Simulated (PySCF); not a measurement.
**singlet Si2H4: levels of theory compared**

We compute a comparison of 4 runs (B2PLYP/STO-6G, M06-2X/STO-6G, wB97X-V/STO-6G, NEVPT2(2,2)/STO-6G) of singlet Si2H4. The job is set up through a Python script.

The results are computed with PySCF 2.14.0.

4 further runs of the same task are left out: 4 set aside as unsound or not needed.

### 1 The system as given

The species is Si2H4 (6 atoms), meant as a singlet with charge 0. SMILES of the parent species: `[SiH][SiH3]`. The shape is that of a GFN2-xTB optimisation. That shape belongs to the parent species and isn't relaxed for this state.

Bond lengths: Si1–Si2 2.254 Å, Si1–H3 1.473 Å, Si2–H4 1.467 Å, Si2–H5 1.474 Å, Si2–H6 1.474 Å. Angles: Si1–Si2–H4 105.5°, Si1–Si2–H5 115.5°, Si1–Si2–H6 115.4°, Si2–Si1–H3 128.8°, H4–Si2–H5 107.9°, H4–Si2–H6 107.9°, H5–Si2–H6 104.3°.

### 2 A single-point energy at B2PLYP/STO-6G (run 1)

Contents of calc.py:

```python
from pyscf import gto, dft, mp

system = gto.M(
    atom=[
    ('Si', (0.322720, -1.575880, 0.287350)),
    ('Si', (-0.300130, 0.523270, -0.245660)),
    ('H', (1.427930, -2.017820, 1.155760)),
    ('H', (-1.456530, 0.376070, -1.136010)),
    ('H', (0.714920, 1.325330, -0.951090)),
    ('H', (-0.708920, 1.369020, 0.889660)),
],
    verbose=3,
    max_memory=1860,
    spin=0,
    basis='sto-6g',
)

mf = dft.RKS(system)
mf.xc = '0.53*HF + 0.47*B88, 0.73*LYP'
mf.grids.level = 5
mf.conv_tol = 1e-10
mf.kernel()
if not mf.converged:
    mf = mf.newton().run(mf.mo_coeff, mf.mo_occ)

pt = mp.MP2(mf, frozen=10).run()
energy = mf.e_tot + 0.27 * pt.e_corr
print('PT2 part  %.8f' % (0.27 * pt.e_corr))
print('E(%s) = %.9f' % ('B2PLYP', energy))
```

On the command line:

```
$ OMP_NUM_THREADS=1 python calc.py
```

What it wrote:

```text
converged SCF energy = -578.815635010585
E(RMP2) = -578.905601428927  E_corr = -0.0899664183423161
E(SCS-RMP2) = -578.920859554483  E_corr = -0.105224543898276
PT2 part  -0.02429093
E(B2PLYP) = -578.839925944
```

Wall time 4.2 s (1 thread of Arm Neoverse V1, shared host); peak memory 0.21 GiB.

### 3 A single-point energy at M06-2X/STO-6G (run 2)

Contents of calc.py:

```python
from pyscf import gto, dft

mol = gto.M(
    atom='''
Si     0.322720    -1.575880     0.287350
Si    -0.300130     0.523270    -0.245660
H      1.427930    -2.017820     1.155760
H     -1.456530     0.376070    -1.136010
H      0.714920     1.325330    -0.951090
H     -0.708920     1.369020     0.889660
''',
    verbose=3,
    charge=0,
    spin=0,
    max_memory=1860,
    basis='sto-6g',
)

calc0 = dft.RKS(mol, xc='m06-2x')
calc0.grids.level = 5
calc0.conv_tol = 1e-10
calc0.kernel()
if not calc0.converged:
    calc0 = calc0.newton().run(calc0.mo_coeff, calc0.mo_occ)

e_tot = calc0.e_tot
print('E(%s) = %.9f' % ('M06-2X', e_tot))
```

On the command line:

```
$ OMP_NUM_THREADS=1 python calc.py
```

What it wrote:

```text
converged SCF energy = -579.062250843817
E(M06-2X) = -579.062250844
```

Run time: 5.1 s. Hardware: 1 thread of Arm Neoverse V1, shared host; peak memory 0.21 GiB.

Run 3 isn't shown in full; the table further down has it.

### 4 A single-point energy at NEVPT2(2,2)/STO-6G (run 4)

Contents of job.py:

```python
import numpy
from pyscf import gto, scf, mp, mcscf, mrpt

mol = gto.Mole()
mol.atom = '''
Si   0.322720  -1.575880   0.287350
Si  -0.300130   0.523270  -0.245660
H    1.427930  -2.017820   1.155760
H   -1.456530   0.376070  -1.136010
H    0.714920   1.325330  -0.951090
H   -0.708920   1.369020   0.889660
'''
mol.verbose = 3
mol.max_memory = 1860
mol.charge = 0
mol.basis = 'sto-6g'
mol.build()

mf = scf.RHF(mol)
mf.conv_tol = 1e-10
mf.kernel()
if not mf.converged:
    mf = mf.newton().run(mf.mo_coeff, mf.mo_occ)

pt = mp.MP2(scf.addons.convert_to_uhf(mf)).run()
noons, natorbs = mcscf.addons.make_natural_orbitals(pt)
print('natural occupations', numpy.round(noons[:40], 4))
cas = mcscf.CASSCF(mf, 2, 2)
cas.fix_spin_(ss=0.0)
cas.natorb = True
cas.kernel(natorbs)
e_pt2 = mrpt.NEVPT(cas).kernel()
etot = cas.e_tot + e_pt2
print('E = %.10f Eh' % etot)
```

On the command line:

```
$ OMP_NUM_THREADS=1 python job.py
```

What it wrote:

```text
converged SCF energy = -577.988762592464
E(UMP2) = -578.063270276124  E_corr = -0.0745076836603485
E(SCS-UMP2) = -578.074421141946  E_corr = -0.0856585494818866
natural occupations [2.     2.     2.     1.9999 1.9999 1.9998 1.9998 1.9998 1.9998 1.9997
 1.9923 1.9882 1.987  1.9863 1.9853 1.9832 0.0171 0.0145 0.0143 0.0119
 0.0109 0.0103]
CASSCF energy = -578.000183856300
CASCI E = -578.000183856300  E(CI) = -1.02706249248035  S^2 = 0.0000000
Sr    (-1)',   E = -0.00000000000099
Si    (+1)',   E = 0.00000000000000
Sijrs (0)  ,   E = -0.05193384226087
Sijr  (+1) ,   E = -0.00553034363900
Srsi  (-1) ,   E = -0.00261877090771
Srs   (-2) ,   E = -0.00069082611470
Sij   (+2) ,   E = -0.00093260155312
Sir   (0)' ,   E = -0.00405904349750
Nevpt2 Energy = -0.065765427973879
E = -578.0659492843 Eh
```

Wall time 1.6 s (1 thread of Arm Neoverse V1, shared host); peak memory 0.12 GiB.

### 5 Overview of the runs

```csv
run,level,frozen core orbitals,nlc grid,energy (Eh),dipole moment (D) of the reference,HOMO energy (eV),LUMO energy (eV),wall time
1,B2PLYP/STO-6G,10,–,-578.839926,0.96,-2.70,2.81,4.2 s
2,M06-2X/STO-6G,–,–,-579.062251,0.93,-2.84,2.16,5.1 s
3,wB97X-V/STO-6G,–,1,-579.053788,1.00,-4.05,3.62,29 s
4,"NEVPT2(2,2)/STO-6G",–,–,-578.065949,1.03,-4.29,5.77,1.6 s
```

### 6 What came out

| quantity | value |
| --- | --- |
| run 4: total energy | -578.06595 Eh |
| run 4: dipole moment (Hartree–Fock density) | 1.03 D |
| run 4: HOMO energy (Hartree–Fock orbitals) | -4.29 eV |
| run 4: LUMO energy (Hartree–Fock orbitals) | 5.77 eV |
| run 4: HOMO–LUMO gap (Hartree–Fock orbitals) | 10.06 eV |

What this shows: Over runs 1, 2, 3 the dipole moment (its size) runs from 0.93 D (M06-2X/STO-6G) to 1.00 D (wB97X-V/STO-6G). Over runs 1, 2, 3 the HOMO–LUMO gap runs from 5.00 eV (M06-2X/STO-6G) to 7.67 eV (wB97X-V/STO-6G). Totals of different functionals can't be ranked against each other. In runs 1, 2, 3, 4 the basis is minimal, so the values are rough. All runs together took 39 s, the longest 29 s.
